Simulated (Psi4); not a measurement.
**CH4Si (SMILES C[SiH]): B3LYP/6-31G(d) (Cartesian functions)**

Aim: the energy change on altering one bond length of CH4Si at B3LYP/6-31G* (Cartesian functions), from 2 runs. 

The results are computed with Psi4 1.11.

1 further run of the same task is left out (set aside as unsound or not needed).

## (1) The molecule

CH4Si: 6 atoms, total charge 0, spin state singlet. As SMILES, `C[SiH]`. Geometry: relaxed at PBE0-D4/def2-TZVP.

Bond lengths: C1–Si2 1.892 Å, C1–H3 1.098 Å, C1–H4 1.091 Å, C1–H5 1.098 Å, Si2–H6 1.531 Å. Angles: C1–Si2–H6 94.2°, Si2–C1–H3 109.7°, Si2–C1–H4 113.8°, Si2–C1–H5 109.5°, H3–C1–H4 109.0°, H3–C1–H5 105.5°, H4–C1–H5 109.0°.

## (2) Energy and forces at B3LYP/6-31G(d) (Cartesian functions)

File calc.in:

```
memory 2.2 GB

molecule geom {
  0 1
  C
  Si 1 R2
  H 1 R3 2 A3
  H 1 R4 3 A4 2 D4
  H 1 R5 4 A5 3 D5
  H 2 R6 1 A6 4 D6

  R2 = 1.892384
  R3 = 1.097562
  A3 = 109.69888
  R4 = 1.090646
  A4 = 109.04356
  D4 = 125.23136
  R5 = 1.097786
  A5 = 108.9829
  D5 = -114.66165
  R6 = 1.530866
  A6 = 94.20249
  D6 = -179.79521
  symmetry c1
}

set basis 6-31G*
set reference rks
set puream false
set e_convergence 1e-09
set d_convergence 1e-08
set scf_type pk
set dft_radial_points 99
set dft_spherical_points 590

e, wfn = gradient('b3lyp', return_wfn=True)
oeprop(wfn, 'DIPOLE', 'MULLIKEN_CHARGES', 'WIBERG_LOWDIN_INDICES')
```

On the command line:

```bash
psi4 -i calc.in -o calc.out -n 1
```

calc.out:

```text
[...]
  Running in c1 symmetry.
[...]
  Nuclear repulsion =   48.603695055921591
[...]
  Multiplicity = 1
[...]
  Nalpha       = 12
  Nbeta        = 12
[...]
    Number of basis functions: 42
[...]
   @RKS iter   1:  -329.73262937695785   -3.19007e-01   1.50350e-02 ADIIS/DIIS
[...]
   @RKS iter  10:  -329.94157824000820   -8.52651e-13   3.90586e-09 DIIS
[...]
    Orbital Energies [Eh]
    ---------------------
    Doubly Occupied:
       1A    -66.137754     2A    -10.170959     3A     -5.284547
       4A     -3.648750     5A     -3.640580     6A     -3.637442
       7A     -0.700354     8A     -0.474057     9A     -0.409351
      10A     -0.406386    11A     -0.310833    12A     -0.219910
[...]
  @RKS Final Energy:  -329.94157824000820
   => Energetics <=
    Nuclear Repulsion Energy =             48.6036950559215910
    One-Electron Energy =                -550.9994897124214503
    Two-Electron Energy =                 194.8681249476913990
    DFT Exchange-Correlation Energy =     -22.4139085311997732
    Empirical Dispersion Energy =           0.0000000000000000
    VV10 Nonlocal Energy =                  0.0000000000000000
    Total Energy =                       -329.9415782400081980
[...]
  -Total Gradient:
     Atom            X                  Y                   Z
    ------   -----------------  -----------------  -----------------
       1       -0.000517905682    -0.000291764258     0.003170818948
       2        0.001523260460     0.000963146953    -0.007634405112
       3        0.000327728707    -0.001677215869     0.001651810358
       4        0.001331160147     0.000837543002     0.001391810405
       5       -0.001368792053     0.000991176588     0.001634225640
       6       -0.001295527211    -0.000822922142    -0.000215269818
[...]
 Multipole Moments:
 ------------------------------------------------------------------------------------
     Multipole            Electronic (a.u.)      Nuclear  (a.u.)        Total (a.u.)
 ------------------------------------------------------------------------------------
 L = 1.  Multiply by 2.5417464519 to convert [e a0] to [Debye]
 Dipole X            :         -1.0479677            1.1733745            0.1254069
 Dipole Y            :         -0.6681918            0.7483364            0.0801446
 Dipole Z            :          3.2982882           -3.7915040           -0.4932158
 Magnitude           :                                                    0.5151814
[...]
  Mulliken Charges: (a.u.)
   Center  Symbol    Alpha    Beta     Spin     Total
       1     C     3.34888  3.34888  0.00000 -0.69777
       2    SI     6.85253  6.85253  0.00000  0.29494
       3     H     0.41177  0.41177  0.00000  0.17646
       4     H     0.41453  0.41453  0.00000  0.17094
       5     H     0.41185  0.41185  0.00000  0.17630
       6     H     0.56044  0.56044  0.00000 -0.12088
   Total alpha = 12.00000, Total beta = 12.00000, Total charge = -0.00000
  Wiberg Bond Indices using Orthogonal Lowdin Orbitals:
[...]
```

Run time: 8.4 s. Hardware: 1 thread of AMD EPYC 7R43 (Zen 3), shared host; peak memory 0.61 GiB.

## (3) The distorted shape, same level

File job.in:

```
memory 2200 mb

molecule geom {
  0 1
  C      1.182545    -0.313081    -0.692011
  Si     2.193345     0.262719     0.800589
  H     -1.156900    -0.410100    -0.102200
  H      1.491045    -1.282681    -1.084711
  H      1.252045     0.434919    -1.492511
  H      1.418245     1.572919     0.962289
  symmetry c1
}

set {
  basis                6-31G*
  puream               false
  e_convergence        1e-09
  d_convergence        1e-08
  scf_type             pk
  dft_radial_points    99
  dft_spherical_points 590
}

E, wfn = gradient("b3lyp", return_wfn=True)
oeprop(wfn, "LOWDIN_CHARGES", "DIPOLE", "QUADRUPOLE", title="B3LYP")
print_variables()
```

On the command line:

```bash
psi4 -n 1 job.in job.out
```

job.out:

```text
[...]
  Running in c1 symmetry.
[...]
  Nuclear repulsion =   45.863788213687393
[...]
  Multiplicity = 1
[...]
  Nalpha       = 12
  Nbeta        = 12
[...]
    Number of basis functions: 42
[...]
   @RKS iter   1:  -329.31890806565491   -1.61142e-01   1.80063e-02 DIIS/ADIIS
[...]
   @RKS iter  14:  -329.77804561580854   -2.04636e-12   4.96982e-09 DIIS
[...]
    Orbital Energies [Eh]
    ---------------------
    Doubly Occupied:
       1A    -66.152372     2A    -10.232102     3A     -5.298837
       4A     -3.662386     5A     -3.654982     6A     -3.652519
       7A     -0.690763     8A     -0.484567     9A     -0.428038
      10A     -0.326340    11A     -0.281360    12A     -0.228958
[...]
  @RKS Final Energy:  -329.77804561580854
   => Energetics <=
    Nuclear Repulsion Energy =             45.8637882136873927
    One-Electron Energy =                -545.1918898000049012
    Two-Electron Energy =                 191.8108139743100651
    DFT Exchange-Correlation Energy =     -22.2607580038010973
    Empirical Dispersion Energy =           0.0000000000000000
    VV10 Nonlocal Energy =                  0.0000000000000000
    Total Energy =                       -329.7780456158085371
[...]
  -Total Gradient:
     Atom            X                  Y                   Z
    ------   -----------------  -----------------  -----------------
       1       -0.000043914401    -0.003885988670    -0.013142978902
       2        0.016318795779    -0.001728672618     0.003787619378
       3       -0.042214385995    -0.000532128815     0.010793077841
       4        0.016287524268     0.006385083126     0.000294389574
       5        0.012628437635    -0.000730623637     0.001392150611
       6       -0.002976510356     0.000491951862    -0.003124066817
[...]
 Multipole Moments:
 ------------------------------------------------------------------------------------
     Multipole            Electronic (a.u.)      Nuclear  (a.u.)        Total (a.u.)
 ------------------------------------------------------------------------------------
 L = 1.  Multiply by 2.5417464519 to convert [e a0] to [Debye]
 Dipole X            :          4.1802732           -3.8703649            0.3099084
 Dipole Y            :          0.0881814           -0.0340717            0.0541096
 Dipole Z            :          2.3230604           -2.6518912           -0.3288308
 Magnitude           :                                                    0.4550832
 L = 2.  Multiply by 1.3450342976 to convert [e a0^2] to [Debye ang]
 Quadrupole XX       :        -67.8670381           48.8320866          -19.0349515
 Quadrupole XY       :        -12.2584930           12.8172146            0.5587216
[...]
```

Run time: 9.6 s. Hardware: 1 thread of AMD EPYC 7R43 (Zen 3), shared host; peak memory 0.61 GiB.

## (4) Summary of results

Level: B3LYP/6-31G* (Cartesian functions).

| quantity | value |
| --- | --- |
| first shape: total energy | -329.94158 Eh |
| first shape: dipole moment | 1.31 D |
| first shape: HOMO energy | -5.98 eV |
| first shape: LUMO energy | -2.63 eV |
| first shape: HOMO–LUMO gap | 3.35 eV |
| first shape: largest force on an atom | 0.403 eV/Å |
| distorted shape: total energy | -329.77805 Eh |
| distorted shape: dipole moment | 1.16 D |
| distorted shape: HOMO energy | -6.23 eV |
| distorted shape: LUMO energy | -3.82 eV |
| distorted shape: HOMO–LUMO gap | 2.41 eV |
| distorted shape: largest force on an atom | 2.241 eV/Å |
| energy change with the C1–H3 bond stretched from 1.098 to 2.415 Å | 4.450 eV |

One bond (distorted shape) is far stretched, which a spin-restricted single reference describes badly; a broken-symmetry solution may lie lower. With the C1–H3 bond stretched from 1.098 to 2.415 Å the energy rises by 4.45 eV (429 kJ/mol). The first shape isn't relaxed at this level, so the change isn't measured from a minimum. A restricted reference can't describe the breaking bond well at this length. The largest force (first shape) is 0.40 eV/Å: the shape isn't a stationary point for this species at this level. Mulliken charges (first shape) run from -0.70 on C1 to +0.29 on Si2; they depend strongly on the basis.
